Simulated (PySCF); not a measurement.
Species: CHF₃O.
SMILES with atom numbers: `[OH:1][C:2]([F:3])([F:4])[F:5]` (hydrogens: H6 on O1)

The same species was optimised twice, with GFN2-xTB and with PBE0-D3(BJ)/def2-SVP (PySCF), and the same property calculations (PySCF, gas phase) were run on both structures.

```
  coordinate  GFN2-xTB  PBE0-D3(BJ)/def2-SVP  change
   O1–C2 (Å)     1.319                 1.338  +0.019
   C2–F3 (Å)     1.346                 1.337  -0.009
   C2–F5 (Å)     1.346                 1.337  -0.009
   C2–F4 (Å)     1.320                 1.318  -0.002
   O1–H6 (Å)     0.967                 0.966  -0.001
C2–O1–H6 (°)     112.2                 109.0    -3.2
O1–C2–F4 (°)     110.4                 108.7    -1.7
F3–C2–F5 (°)     105.1                 106.5    +1.4
F3–C2–F4 (°)     107.5                 108.7    +1.2
F4–C2–F5 (°)     107.5                 108.6    +1.1
O1–C2–F3 (°)     113.0                 112.1    -0.9
O1–C2–F5 (°)     113.0                 112.2    -0.8
```

Rotational constants: A = 5735, B = 5722, C = 5636 MHz (GFN2-xTB) against A = 5761, B = 5690, C = 5658 MHz (PBE0-D3(BJ)/def2-SVP). Atoms that the bonding makes alike are paired by their places after alignment.

On the GFN2-xTB structure: HOMO (eV) -10.71 [PBE0/pcSseg-1]; LUMO (eV) 0.79 [PBE0/pcSseg-1]; dipole (D) 2.25 [PBE0/pcSseg-1]; GIAO shielding of O1 (ppm) 223.2 [PBE0/pcSseg-1]; GIAO shielding of C2 (ppm) 56.9 [PBE0/pcSseg-1]; GIAO shielding of F3/F4/F5 (mean) (ppm) 243.6 [PBE0/pcSseg-1].

What do these properties become on the PBE0-D3(BJ)/def2-SVP structure?

| property | level | on GFN2-xTB | on PBE0-D3(BJ)/def2-SVP | change |
| --- | --- | --- | --- | --- |
| HOMO (eV) | PBE0/pcSseg-1 | -10.71 | -10.57 | +0.14 |
| LUMO (eV) | PBE0/pcSseg-1 | 0.79 | 0.92 | +0.13 |
| dipole (D) | PBE0/pcSseg-1 | 2.25 | 2.05 | -0.20 |
| energy, GFN2-xTB geometry as zero (kcal/mol) | PBE0/pcSseg-1 | 0.0 | -0.5 | -0.5 |
| GIAO shielding of O1 (ppm) | PBE0/pcSseg-1 | 223.2 | 216.9 | -6.3 |
| GIAO shielding of C2 (ppm) | PBE0/pcSseg-1 | 56.9 | 56.8 | -0.1 |
| GIAO shielding of F3/F4/F5 (mean) (ppm) | PBE0/pcSseg-1 | 243.6 | 248.1 | +4.5 |

The heavy atoms differ by 0.012 Å rms after alignment. Among all bonds O1–C2 changes most (+0.019 Å). Changes are differences of the printed values. Neither structure is proved a minimum here.

Conformer computed: `[OH:1][C:2]([F:3])([F:4])[F:5]`: H–O1–C2–F3 58°.

Wall-clock times with 6 atoms in the input: PBE0/pcSseg-1 NMR shielding (2 runs), 6.6 to 7.1 s each; PBE0-D3(BJ)/def2-SVP geometry optimisation, 22 s. They ran on one thread of Arm Neoverse N1 (where recorded). Each time covers all that its run computed. Some hosts were shared, so the times are rough.
